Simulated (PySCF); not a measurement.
NO, charge +1, singlet, geometry from GFN2-xTB (a state made from the parent by changing its charge).

The PySCF input:
```python
from pyscf import gto, scf, dft

mol = gto.M(
    atom='''
N    -0.00000000   -0.00000000   -0.56106207
O     0.00000000    0.00000000    0.49092931
''',
    basis='cc-pvdz',
    charge=1,
    verbose=4,
)

mf = dft.UKS(mol)
mf.xc = 'tpss'
mf.kernel()
mf.analyze()
```

Question: What is the computed HOMO energy (TPSS/cc-pVDZ (PySCF))?

Answer: -23.38 eV

Question: Predict the number of basis functions from TPSS/cc-pVDZ.

Answer: 28

Question: What HOMO-LUMO gap does TPSS/cc-pVDZ give?

Answer: 9.10 eV

Question: Give the nuclear repulsion energy at the level TPSS/cc-pVDZ.

Answer: 28.1694 Eh

Question: What is the computed total energy (TPSS/cc-pVDZ)?

Answer: -3525.9176 eV
